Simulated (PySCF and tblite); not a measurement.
Results of a calculation; reference values are marked as such.
C₃H₈O₂, numbered as in [CH3:1][O:2][CH2:3][CH2:4][OH:5].

Free energies: PBE0-D3(BJ)/def2-TZVP on PBE0-D3(BJ)/def2-SVP structures plus GFN2-xTB thermal terms, symmetry and mirror images included. Conformers within 4 kcal/mol (GFN2-xTB free energy) were kept, 5 at most. (PySCF 2.14, tblite 0.8.)

An NOE distance is ⟨r⁻⁶⟩^(−1/6) over all pairs of like atoms and, for the average, over conformers.

Torsions listed: C1–O2–C3–C4, O2–C3–C4–O5, C3–C4–O5–H5. Of a mirror pair one member is shown.

```json
{"conformer": "1", "shape": "172°, -58°, 48°", "weight %": "89.8"}
{"conformer": "2", "shape": "82°, 52°, -39°", "weight %": "8.7"}
{"conformer": "3", "shape": "-179°, -179°, -68°", "weight %": "1.3"}
{"conformer": "4", "shape": "79°, 178°, -66°", "weight %": "0.1"}
```

Not shown: 1 more, 0.1 % in all.

Q: Which H–H contacts under 3.5 Å would NOEs report (pairs on one atom left out) at 298.15 K?

A: 
```json
{"pair": "H4 ··· H5", "in 1 (Å)": "2.53", "in 2 (Å)": "2.58", "in 3 (Å)": "2.49", "in 4 (Å)": "2.49", "average (Å)": "2.54"}
{"pair": "H3 ··· H4", "in 1 (Å)": "2.57", "in 2 (Å)": "2.57", "in 3 (Å)": "2.69", "in 4 (Å)": "2.69", "average (Å)": "2.57"}
{"pair": "H1 ··· H3", "in 1 (Å)": "2.80", "in 2 (Å)": "2.95", "in 3 (Å)": "2.79", "in 4 (Å)": "2.94", "average (Å)": "2.81"}
{"pair": "H3 ··· H5", "in 1 (Å)": "3.01", "in 2 (Å)": "2.92", "in 3 (Å)": "2.68", "in 4 (Å)": "2.64", "average (Å)": "2.99"}
```

Longer pairs under the limit may be missing.

Q: In a model where alignment follows shape alone (order matrix 0.0005 × (3G/tr G − 1)/2, G the second moments of the atom positions; splitting J + 2D), what are the one-bond C–H dipolar couplings D?

A: H1 1.7 Hz (1.8 in conformer 1), H3 2.9 Hz (3.0 in conformer 1), H4 1.1 Hz (1.2 in conformer 1).

The cap on conformers cut off some of the population, so the set may be incomplete.

The run behind this (13 atoms in its input) took 95 s (wall time) on one thread of Arm Neoverse V1. The host was shared, so the time is rough.
